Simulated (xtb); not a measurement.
xtb input (GFN1-xTB):

```bash
xtb mol.xyz --gfn 1 --sp --chrg 0 --uhf 1
```
mol.xyz:
```
7

C     -0.02065591    -0.69117402     0.00191644
C      0.00318902     0.79171158    -0.00228017
H      0.99466639    -1.11708979     0.00736434
H     -0.52510368    -1.08729619     0.88639995
H     -0.51775387    -1.09242584    -0.88441419
H      0.07265744     1.34947244     0.92131550
H      0.08033507     1.34411399    -0.92848321
```

End of the output:

```
         :::::::::::::::::::::::::::::::::::::::::::::::::::::
         ::                     SUMMARY                     ::
         :::::::::::::::::::::::::::::::::::::::::::::::::::::
         :: total energy              -6.837643482684 Eh    ::
         :: gradient norm              0.005125840790 Eh/a0 ::
         :: HOMO-LUMO gap              5.720848457258 eV    ::
         ::.................................................::
         :: SCC energy                -6.936814435486 Eh    ::
         :: -> electrostatic           0.000461668860 Eh    ::
         :: repulsion energy           0.100285648299 Eh    ::
         :: dispersion energy         -0.001114695497 Eh    ::
         :: halogen bond corr.         0.000000000000 Eh    ::
         :: add. restraining           0.000000000000 Eh    ::
         :: total charge              -0.000000000000 e     ::
         :::::::::::::::::::::::::::::::::::::::::::::::::::::

           -------------------------------------------------
          |                Property Printout                |
           -------------------------------------------------

    * Orbital Energies and Occupations

         #    Occupation            Energy/Eh            Energy/eV
      -------------------------------------------------------------
         1        2.0000           -0.6403050             -17.4236
         2        2.0000           -0.5959407             -16.2164
         3        2.0000           -0.5456596             -14.8482
         4        2.0000           -0.5252819             -14.2936
         5        2.0000           -0.5059618             -13.7679
         6        2.0000           -0.4841193             -13.1736
         7        1.0000           -0.3417499              -9.2995 (HOMO)
         8                         -0.1315126              -3.5786 (LUMO)
         9                         -0.1019286              -2.7736
        10                         -0.0763372              -2.0772
        11                         -0.0637068              -1.7335
        12                         -0.0415906              -1.1317
        13                          0.1685250               4.5858
        14                          0.2161108               5.8807
        15                          0.2473681               6.7312
        16                          0.3434320               9.3453
        17                          0.4075467              11.0899
        18                          0.4525586              12.3147
      -------------------------------------------------------------
Note: The following floating-point exceptions are signalling: IEEE_DENORMAL
normal termination of xtb
                  HL-Gap            0.2102373 Eh            5.7208 eV
             Fermi-level           -0.3247829 Eh           -8.8378 eV

  Mulliken/CM5 charges         n(s)   n(p)   n(d)
     1C    -0.06262 -0.20961   1.000  3.063  0.000
     2C    -0.10426 -0.21242   1.063  3.041  0.000
     3H     0.04310  0.09305   0.957  0.000  0.000
     4H     0.03216  0.08315   0.968  0.000  0.000
     5H     0.03216  0.08315   0.968  0.000  0.000
     6H     0.02973  0.08134   0.970  0.000  0.000
     7H     0.02973  0.08134   0.970  0.000  0.000

Wiberg/Mayer (AO) data.
largest (>0.10) Wiberg bond orders for each atom

 ---------------------------------------------------------------------------
     #   Z sym  total        # sym  WBO       # sym  WBO       # sym  WBO
 ---------------------------------------------------------------------------
     1   6 C    3.998 --     2 C    1.105     5 H    0.976     4 H    0.976
                             3 H    0.940
     2   6 C    3.171 --     1 C    1.105     6 H    0.989     7 H    0.989
     3   1 H    1.007 --     1 C    0.940
     4   1 H    1.008 --     1 C    0.976
     5   1 H    1.008 --     1 C    0.976
     6   1 H    1.005 --     2 C    0.989
     7   1 H    1.005 --     2 C    0.989
 ---------------------------------------------------------------------------

Topologies differ in total number of bonds
Writing topology from bond orders to xtbtopo.mol

 dipole moment from electron density (au)
     X       Y       Z
   0.0660  -0.1913   0.0008  total (Debye):    0.515

           -------------------------------------------------
          | TOTAL ENERGY               -6.837643482684 Eh   |
          | GRADIENT NORM               0.005125840790 Eh/α |
          | HOMO-LUMO GAP               5.720848457258 eV   |
           -------------------------------------------------

------------------------------------------------------------------------
------------------------------------------------------------------------
 total:
 SCF:
```
